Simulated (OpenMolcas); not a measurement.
**BCl2 (SMILES Cl[B]Cl) at 6 levels**

We compute a comparison of 6 runs (UHF/3-21G, UHF/def2-TZVP, UBLYP/def2-TZVP, UM06-L/def2-TZVP, UPBE/def2-TZVP, ROMP2/def2-TZVP) of BCl2. 

The results are computed with OpenMolcas 26.06.

## (1) The structure to begin with

The species is BCl2 (3 atoms), meant as a doublet with charge 0. SMILES: `Cl[B]Cl`. The B2–Cl3 distance was set to 2.579 Å, away from the relaxed value.

Bond lengths: Cl1–B2 1.720 Å. A long bond or contact: B2–Cl3 2.579 Å.

## (2) The energy at UHF/3-21G (run 1)

The input, test.inp:

```
&GATEWAY
  BasLib
  $CurrDir
  Coord
  3
  angstrom
  Cl       0.098814      -2.306260      -0.205288
  B       -0.736586      -0.830960      -0.492188
  Cl       0.081500       1.511100       0.213700
  Basis
  3-21G
  Group
  NoSym

&SEWARD

&SCF
  UHF
  Spin
  2
  Thresholds
  1e-10 1e-07 1e-07 1e-05
  PrOrbitals
  1
```

The basis set 3-21G is read from a file made from the Basis Set Exchange's data (not shown).

Started as:

```console
export MOLCAS_MEM=1860
pymolcas test.inp > test.log
```

The log of the run:

```text
--- Start Module: gateway ---
[...]
--- Stop Module: gateway /rc=_RC_ALL_IS_WELL_ ---
--- Start Module: seward ---
[...]
      Basis functions           35
--- Stop Module: seward /rc=_RC_ALL_IS_WELL_ ---
--- Start Module: scf ---
[...]
       Convergence after  22 Iterations
[...]
::    Total SCF energy                               -939.0716978434
[...]
      Total spin, S                                     0.5870354596
[...]
      Total electronic charge=   39.000000
      Total            charge=   -0.000000
[...]
      Dipole Moment (debye):
      Origin of the operator (angstrom)=   -0.0223   -0.4565   -0.0633
                   X= -8.2424E-01               Y= -2.2583E+00               Z= -6.9983E-01           Total=  2.5039E+00
      Quadrupole Moment (debye*angstrom):
[...]
--- Stop Module: scf /rc=_RC_ALL_IS_WELL_ ---
[...]
```

Run time: 2.2 s. Hardware: 1 thread of Arm Neoverse V1, shared host; peak memory 0.37 GiB.

## (3) The energy at UHF/def2-TZVP (run 2)

The input, run.inp:

```
* BCl2 Hartree-Fock
>>> EXPORT MOLCAS_PRINT=2

&gateway
  baslib=$CurrDir
  coord
  3
  bohr
  Cl     0.18673140    -4.35819977    -0.38793810
  B     -1.39194581    -1.57028682    -0.93010052
  Cl     0.15401268     2.85556515     0.40383447
  basis=def2-TZVP
  group=NoSym

&seward

&scf
  uhf
  spin=2
  thresholds=1e-10 1e-07 1e-07 1e-05
  prorbitals=1 1
```

The basis set def2-TZVP is read from a file made from the Basis Set Exchange's data (not shown).

Started as:

```console
export MOLCAS_MEM=1860
pymolcas run.inp > run.log
```

The log of the run:

```text
--- Start Module: gateway ---
[...]
--- Stop Module: gateway /rc=_RC_ALL_IS_WELL_ ---
--- Start Module: seward ---
[...]
      Basis functions          105
--- Stop Module: seward /rc=_RC_ALL_IS_WELL_ ---
[...]
--- Start Module: scf ---
[...]
       Convergence after  25 Iterations
[...]
::    Total SCF energy                               -943.6466464476
[...]
      Total spin, S                                     0.5951114813
[...]
      Total electronic charge=   39.000000
      Total            charge=   -0.000000
[...]
      Dipole Moment (debye):
      Origin of the operator (angstrom)=   -0.0223   -0.4565   -0.0633
                   X= -3.5683E-01               Y= -3.0550E+00               Z= -5.3607E-01           Total=  3.1221E+00
      Quadrupole Moment (debye*angstrom):
[...]
--- Stop Module: scf /rc=_RC_ALL_IS_WELL_ ---
[...]
```

It took 18 s on 1 thread of Arm Neoverse V1, shared host; peak memory 0.6 GiB.

Runs 3 to 4 aren't shown in full; the table further down has their settings and results.

## (4) A single-point energy at UPBE/def2-TZVP (run 5)

The input, struct.xyz:

```xyz
3

Cl     0.098814    -2.306260    -0.205288
B     -0.736586    -0.830960    -0.492188
Cl     0.081500     1.511100     0.213700
```

The input, test.input:

```
&GATEWAY
  BasLib
  $CurrDir
  Coord
  struct.xyz
  Basis
  def2-TZVP
  Group
  NoSym

&SEWARD
  GridInput
  Grid=UltraFine
  End of Grid

&SCF
  UHF
  Spin
  2
  KSDFT
  PBE
  Thresholds
  1e-10 1e-07 1e-07 1e-05
  PrOrbitals
  1
```

The basis set def2-TZVP is read from a file made from the Basis Set Exchange's data (not shown).

Started as:

```console
export MOLCAS_MEM=1860
pymolcas test.input > test.log
```

The log of the run:

```text
--- Start Module: gateway ---
[...]
--- Stop Module: gateway /rc=_RC_ALL_IS_WELL_ ---
--- Start Module: seward ---
[...]
      Basis functions          105
--- Stop Module: seward /rc=_RC_ALL_IS_WELL_ ---
[...]
--- Start Module: scf ---
[...]
       Convergence after  19 Iterations
[...]
::    Total KS-DFT energy                            -944.7899777112
[...]
      Total spin, S                                     0.5057599439
[...]
      Total electronic charge=   39.000000
      Total            charge=   -0.000000
[...]
      Dipole Moment (debye):
      Origin of the operator (angstrom)=   -0.0223   -0.4565   -0.0633
                   X= -2.7339E-01               Y= -4.0126E+00               Z= -5.9834E-01           Total=  4.0661E+00
      Quadrupole Moment (debye*angstrom):
[...]
--- Stop Module: scf /rc=_RC_ALL_IS_WELL_ ---
[...]
```

Run time: 38 s. Hardware: 1 thread of Arm Neoverse V1, shared host; peak memory 0.6 GiB.

## (5) The energy at ROMP2/def2-TZVP (run 6)

The input, mol.inp:

```
&GATEWAY
 BASLIB=$CurrDir
 COORD
 3
 bohr
 Cl     0.18673140    -4.35819977    -0.38793810
 B     -1.39194581    -1.57028682    -0.93010052
 Cl     0.15401268     2.85556515     0.40383447
 BASIS=def2-TZVP
 GROUP=NoSym

&SEWARD

&SCF
 UHF
 SPIN=2
 THRESHOLDS=1e-10 1e-07 1e-07 1e-05
 PRORBITALS=1 1

&RASSCF
 FILEORB=$Project.UnaOrb
 SPIN=2
 NACTEL=1 0 0
 INACTIVE=19
 RAS2=1
 OUTORBITALS=Canonical
 ORBLISTING=NoCore

&CASPT2
 IPEA=0.0
 FROZEN=11
```

The basis set def2-TZVP is read from a file made from the Basis Set Exchange's data (not shown).

Started as:

```console
export MOLCAS_MEM=1860
pymolcas mol.inp > mol.log
```

The log of the run:

```text
--- Start Module: gateway ---
[...]
--- Stop Module: gateway /rc=_RC_ALL_IS_WELL_ ---
[...]
      Basis functions          105
[...]
       Convergence after  25 Iterations
[...]
::    Total SCF energy                               -943.6466464476
[...]
      Total spin, S                                     0.5951114813
[...]
--- Start Module: rasscf ---
[...]
      Number of active orbitals                  1
[...]
      Spin quantum number                      0.5
[...]
      Active orbitals                            1
[...]
      Number of CSFs                             1
[...]
      Number of root(s) required                 1
[...]
      Convergence after 19 iterations
[...]
      printout of CI-coefficients larger than  0.05 for root  1
      energy=    -943.632569
      conf/sym  1     Coeff  Weight
             1  u   1.00000 1.00000
      Natural orbitals and occupation numbers for root  1
      sym 1:   1.000000
      ************************************************************************************************************************
      *                                                    Final results                                                     *
[...]
::    RASSCF root number  1 Total energy:   -943.63256903
[...]
      Total electronic charge=   39.000000
      Total            charge=   -0.000000
[...]
      Dipole Moment (debye):
      Origin of the operator (angstrom)=   -0.0223   -0.4565   -0.0633
                   X= -1.0534E+00               Y= -5.1522E+00               Z= -1.1487E+00           Total=  5.3828E+00
      Quadrupole Moment (debye*angstrom):
[...]
--- Stop Module: rasscf /rc=_RC_ALL_IS_WELL_ ---
[...]
--- Start Module: caspt2 ---
[...]
 ###    WARNING: User changed nr of frozen orbitals.                         ###
 ###############################################################################
[...]
      E2 (Variational):          -0.4511502405
      Total energy:            -944.0837192671
[...]
      Reference weight:           0.83458
[...]
::    CASPT2 Root  1     Total energy:   -944.08371927
[...]
--- Stop Module: caspt2 /rc=_RC_ALL_IS_WELL_ ---
[...]
```

It took 34 s on 1 thread of Arm Neoverse V1, shared host; peak memory 0.6 GiB.

## (6) Overview of the runs

```csv
run,level,integration grid,frozen core orbitals,energy (Eh),dipole moment (D),HOMO energy (eV),LUMO energy (eV),wall time
1,UHF/3-21G,–,–,-939.071698,2.50,-11.62,-0.67,2.2 s
2,UHF/def2-TZVP,–,–,-943.646646,3.12,-11.46,-0.27,18 s
3,UBLYP/def2-TZVP,UltraFine,–,-945.198320,4.00,-6.55,-5.25,39 s
4,UM06-L/def2-TZVP,UltraFine,–,-945.183915,4.42,-6.90,-5.00,61 s
5,UPBE/def2-TZVP,UltraFine,–,-944.789978,4.07,-6.73,-5.27,38 s
6,ROMP2/def2-TZVP,–,11,-944.083719,–,–,–,34 s
```

## (7) What came out

| quantity | value |
| --- | --- |
| run 6: total energy | -944.08372 Eh |

**Reading.** Over runs 1, 2, 3, 4, 5 the dipole moment (its size) runs from 2.50 D (UHF/3-21G) to 4.42 D (UM06-L/def2-TZVP). The two ends differ in method and basis. Totals of different functionals can't be ranked against each other. Spin contamination of the reference: run 2 ⟨S²⟩ = 0.95, run 1 ⟨S²⟩ = 0.93. All runs together took 3.2 min, the longest 61 s.
